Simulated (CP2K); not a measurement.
# PM3 run of C3H4S (2-propyne-1-thiol)

Aim: the vertical electron affinity of C3H4S (2-propyne-1-thiol) at PM3, from 2 runs. 

The calculation is run with CP2K 2026.2.

### Step 1. The system as given

C3H4S: 8 atoms, total charge 0, spin state singlet. As SMILES, `C#CCS`. Geometry: relaxed at PBE0-D4/def2-TZVP. This is one conformer, not always the lowest.

Bond lengths: C1–C2 1.199 Å, C2–C3 1.446 Å, C3–S4 1.827 Å, C1–H5 1.064 Å, C3–H6 1.092 Å, C3–H7 1.092 Å, S4–H8 1.343 Å. Angles: C1–C2–C3 179.2°, C2–C3–S4 109.4°, C2–C1–H5 179.7°, C2–C3–H6 109.9°, C2–C3–H7 109.9°, S4–C3–H6 109.4°, S4–C3–H7 109.4°, C3–S4–H8 95.6°, H6–C3–H7 108.7°.

### Step 2. Energy and gradient at PM3

molecule.xyz reads:

```xyz
8

C     -0.859900     1.547100    -1.104700
C     -0.247200     0.762300    -0.436200
C      0.478700    -0.197400     0.365700
S     -0.393800    -1.802400     0.327200
H     -1.400000     2.247300    -1.696800
H      0.546200     0.154500     1.397100
H      1.488900    -0.323700    -0.028600
H      0.479300    -2.444900     1.120400
```

calc.inp reads:

```
&GLOBAL
    PROJECT_NAME calc
    RUN_TYPE ENERGY_FORCE
    PRINT_LEVEL MEDIUM
&END

&FORCE_EVAL
    METHOD QUICKSTEP
    &DFT
        &QS
            METHOD PM3
            EPS_DEFAULT 1.0E-10
            &SE
                &COULOMB
                    CUTOFF [angstrom] 50
                    RC_RANGE [angstrom] 0
                &END
                &EXCHANGE
                    CUTOFF [angstrom] 50
                    RC_RANGE [angstrom] 0
                &END
            &END
        &END
        &POISSON
            PERIODIC NONE
            POISSON_SOLVER ANALYTIC
        &END
        &SCF
            SCF_GUESS ATOMIC
            EPS_SCF 1.0E-06
            MAX_SCF 150
            ADDED_MOS 2
            &DIAGONALIZATION
                ALGORITHM STANDARD
            &END
            &MIXING
                METHOD DIRECT_P_MIXING
                ALPHA 0.4
            &END
        &END
        ! extra output
        &PRINT
            &MOMENTS
                PERIODIC F
                REFERENCE COM
                MAX_MOMENT 1
            &END
            &MO ON
                ENERGIES T
                OCCUPATION_NUMBERS T
                NDIGITS 6
                &EACH
                    QS_SCF 0
                &END
                ADD_LAST NUMERIC
            &END
            &HIRSHFELD OFF
            &END
        &END
    &END
    ! atoms, cell and kinds
    &SUBSYS
        ! vacuum box
        &CELL
            ABC 10.9 12.7 11.1
            PERIODIC NONE
        &END
        &TOPOLOGY
            COORD_FILE_NAME molecule.xyz
            COORD_FILE_FORMAT XYZ
            &CENTER_COORDINATES
            &END
        &END
    &END
    &PRINT
        &FORCES ON
        &END
    &END
&END
```

On the command line:

```bash
$ OMP_NUM_THREADS=1 cp2k.psmp -i calc.inp -o calc.out
```

Log:

```text
CP2K| version string:                                       CP2K version 2026.2
[...]
 GLOBAL| Method name                                                        CP2K
[...]
 GLOBAL| Run type                                                   ENERGY_FORCE
[...]
                             - Atoms:                                          8
[...]
                             - Spherical basis functions:                     20
[...]
 Number of electrons:                                                         22
[...]
     1 P_Mix/Diag. 0.40E+00    0.0     0.76228251       -16.5613829288 -1.66E+01
[...]
    14 DIIS/Diag.  0.25E-06    0.0     0.00000071       -22.0982801328 -1.13E-11
  *** SCF run converged in    14 steps ***
  Core-core repulsion energy [eV]:                           1146.52553740054850
  Core Hamiltonian energy [eV]:                              -904.67290621269308
  Two-electron integral energy [eV]:                        -1686.35482890018261
  Electronic energy [eV]:                                   -1747.85032066278427
  Total energy [eV]:                                         -601.32478326223600
  Atomic reference energy [eV]:                               603.58504987266781
  Heat of formation [kcal/mol]:                                52.12299041240297
[...]
 SE_DIPOLE| Moment [Debye]         -1.56042623      -0.87174033      -0.73964044
 SE_DIPOLE| Derivative [a.u.]       0.00000000       0.00000000       0.00000000
 ENERGY| Total FORCE_EVAL ( QS ) energy [hartree]            -22.098280132760806
 FORCES| Atomic forces [hartree/bohr]
 FORCES|   Atom     x               y               z               |f|
 FORCES|      1  9.93461488E-03 -1.03999970E-02  1.00627622E-02   1.75532246E-02
 FORCES|      2 -2.85892276E-03  1.32186851E-03 -2.34437459E-03   3.92643196E-03
 FORCES|      3 -1.59465199E-02  7.36587942E-03 -1.29368576E-02   2.18153606E-02
 FORCES|      4  4.20038635E-03 -5.13183650E-03  4.49852743E-03   8.01347243E-03
 FORCES|      5 -2.25547678E-04 -1.18988112E-04 -1.08681898E-04   2.77203321E-04
 FORCES|      6  2.24326322E-03  5.19598671E-03  6.96546664E-03   8.97486675E-03
 FORCES|      7  8.47150014E-03  2.05682249E-03 -2.38441656E-03   9.03782472E-03
 FORCES|      8 -5.81877430E-03 -2.89735468E-04 -3.75242559E-03   6.92984696E-03
 FORCES| Sum    -3.33066907E-16 -7.77156117E-16  3.05311332E-16
 FORCES| Total atomic force                                       8.98955063E-16
[...]
```

Run time: 1.7 s. Hardware: 1 thread of Intel Xeon Platinum 8259CL at 2.50GHz (Skylake/Cascade Lake), shared host; peak memory 0.18 GiB.

### Step 3. The doublet anion at the same level

molecule.xyz is that of step 2.

job.inp reads:

```
&GLOBAL
 PROJECT job
 RUN_TYPE ENERGY_FORCE
 PRINT_LEVEL MEDIUM
&END GLOBAL

&FORCE_EVAL
 METHOD QS
 &DFT
  CHARGE -1
  MULTIPLICITY 2
  LSD T
  &QS
   METHOD PM3
   EPS_DEFAULT 1.0E-10
   &SE
    &COULOMB
     CUTOFF [angstrom] 50
     RC_RANGE [angstrom] 0
    &END COULOMB
    &EXCHANGE
     CUTOFF [angstrom] 50
     RC_RANGE [angstrom] 0
    &END EXCHANGE
   &END SE
  &END QS
  &POISSON
   PERIODIC NONE
   POISSON_SOLVER ANALYTIC
  &END POISSON
  &SCF
   SCF_GUESS ATOMIC
   EPS_SCF 1.0E-06
   MAX_SCF 50
   &OT ON
    MINIMIZER DIIS
    PRECONDITIONER FULL_ALL
   &END OT
   &OUTER_SCF
    EPS_SCF 1.0E-06
    MAX_SCF 8
   &END OUTER_SCF
  &END SCF
  &PRINT
   &MOMENTS
    PERIODIC F
    REFERENCE COM
    MAX_MOMENT 1
   &END MOMENTS
   &MO_CUBES
    NLUMO 3
    NHOMO -1
    WRITE_CUBE F
   &END MO_CUBES
   &HIRSHFELD OFF
   &END HIRSHFELD
  &END PRINT
 &END DFT
 &SUBSYS
  &CELL
   ABC [angstrom] 10.9 12.7 11.1
   PERIODIC NONE
  &END CELL
  &TOPOLOGY
   COORD_FILE_NAME molecule.xyz
   COORD_FILE_FORMAT XYZ
   &CENTER_COORDINATES
   &END CENTER_COORDINATES
  &END TOPOLOGY
 &END SUBSYS
 &PRINT
  &FORCES ON
  &END FORCES
 &END PRINT
&END FORCE_EVAL
```

On the command line:

```bash
$ OMP_NUM_THREADS=1 cp2k.psmp -i job.inp -o job.out
```

Log:

```text
CP2K| version string:                                       CP2K version 2026.2
[...]
 GLOBAL| Method name                                                        CP2K
[...]
 GLOBAL| Run type                                                   ENERGY_FORCE
[...]
                             - Atoms:                                          8
[...]
                             - Spherical basis functions:                     20
[...]
 Number of electrons:                                                         12
[...]
     1 OT DIIS     0.15E+00    0.0     0.23094987       -18.2237625771 -1.82E+01
[...]
    16 OT DIIS     0.15E+00    0.0     0.00000058       -22.1118079905 -4.95E-10
  *** SCF run converged in    16 steps ***
  Core-core repulsion energy [eV]:                           1146.52553740054850
  Core Hamiltonian energy [eV]:                              -937.95572313171556
  Two-electron integral energy [eV]:                        -1620.52541852346144
  Electronic energy [eV]:                                   -1748.21843239344616
  Total energy [eV]:                                         -601.69289499289778
  Atomic reference energy [eV]:                               603.58504987266781
  Heat of formation [kcal/mol]:                                43.63413156742112
[...]
 SE_DIPOLE| Moment [Debye]         -1.16745708      -2.18309467      -0.03981865
 SE_DIPOLE| Derivative [a.u.]       0.00000000       0.00000000       0.00000000
 *** WARNING in qs_scf_post_se.F:140 :: Printing of MO cube files not ***
 *** implemented for Semi-Empirical method.                           ***
 ENERGY| Total FORCE_EVAL ( QS ) energy [hartree]            -22.111807990740328
 FORCES| Atomic forces [hartree/bohr]
 FORCES|   Atom     x               y               z               |f|
 FORCES|      1 -1.38480572E-03  4.34214495E-03 -2.36915320E-03   5.13661333E-03
 FORCES|      2  1.56859943E-02 -1.06743262E-02  1.39440556E-02   2.35463022E-02
 FORCES|      3 -1.98964001E-02  3.52240666E-02 -2.48991485E-02   4.75033599E-02
 FORCES|      4  6.70964651E-03 -2.02242829E-02  1.12239723E-02   2.40835739E-02
 FORCES|      5  1.54425343E-03 -3.97847011E-03  2.35657833E-03   4.87507995E-03
 FORCES|      6  1.57626406E-03  3.69369293E-03  5.06563848E-03   6.46441560E-03
 FORCES|      7  6.12988995E-03  1.40630272E-03 -1.75050659E-03   6.52820890E-03
 FORCES|      8 -1.03648424E-02 -9.78912796E-03 -3.57143645E-03   1.46973516E-02
 FORCES| Sum     1.24900090E-16  1.94289029E-16 -4.16333634E-16
 FORCES| Total atomic force                                       4.76111284E-16
[...]
```

Run time: 3.3 s. Hardware: 1 thread of Intel Xeon Platinum 8259CL at 2.50GHz (Skylake/Cascade Lake), shared host; peak memory 0.19 GiB.

### Step 4. Outcome

Level: PM3.

| quantity | value |
| --- | --- |
| singlet C3H4S: total energy | -22.09828 Eh |
| singlet C3H4S: dipole moment | 1.93 D |
| singlet C3H4S: HOMO energy | -9.30 eV |
| singlet C3H4S: LUMO energy | 0.02 eV |
| singlet C3H4S: HOMO–LUMO gap | 9.32 eV |
| singlet C3H4S: heat of formation at this unrelaxed shape | 52.1 kcal/mol |
| singlet C3H4S: largest force on an atom | 1.122 eV/Å |
| doublet anion: total energy | -22.11181 Eh |
| doublet anion: heat of formation at this unrelaxed shape | 43.6 kcal/mol |
| doublet anion: largest force on an atom | 2.443 eV/Å |
| vertical electron affinity (to the doublet anion) | 0.368 eV |

At fixed nuclei the extra electron is bound by 0.37 eV (8.5 kcal/mol). The largest force (singlet C3H4S) is 1.12 eV/Å: the shape isn't a stationary point for this species at this level. A minimal valence basis can't be trusted even for the sign of an electron affinity.
